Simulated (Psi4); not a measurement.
CH5N, charge +1, doublet, geometry from GFN2-xTB (a state made from the parent by changing its charge; the spin is typed, not shown lowest). Base run: CAM-B3LYP/def2-SVP in Psi4.

Geometry (Å):
```xyz
7

C     -0.6698     0.0831     0.0046
N      0.6877    -0.1065    -0.0166
H     -1.2214    -0.7238    -0.4792
H     -0.9523     1.0702    -0.4276
H     -1.0436     0.2524     1.0404
H      1.1056    -0.9254    -0.4469
H      1.3164     0.5733     0.4013
```
Charge +1, spin multiplicity 2.
Orbitals are unrestricted.
All else is at Psi4's defaults (density fitting).
Base energy -95.40473 Eh.

Each row names what was changed in the base input (with any setting that the change needs).

| change | ΔE vs base (eV) | <S^2> | SCF cycles |
|---|---|---|---|
| base | 0.00 | 0.755 | 9 |
| charge = 2; multiplicity = 1 | 19.10 | 0.000 | 8 |
| charge = 3; multiplicity = 2 | 49.05 | 0.791 | 12 |
| charge = 0; multiplicity = 1 | -8.44 | 0.000 | 7 |
| charge = 2; multiplicity = 3 | 21.17 | 2.008 | 9 |
| charge = 1; multiplicity = 4 | 11.73 | 3.756 | 13 |
| charge = 1; multiplicity = 6 | 25.09 | 8.754 | 15 |

Open shells are given as the SCF converged; they aren't shown to be the lowest states, and a large step between rows can be another state.

All states are at the same geometry, so the differences are vertical. Another spin state of an ion may lie lower. Anions depend strongly on diffuse functions, and one that lies above the neutral species isn't bound at this level. A row whose <S^2> is well above S(S+1) is a mixture of spin states.
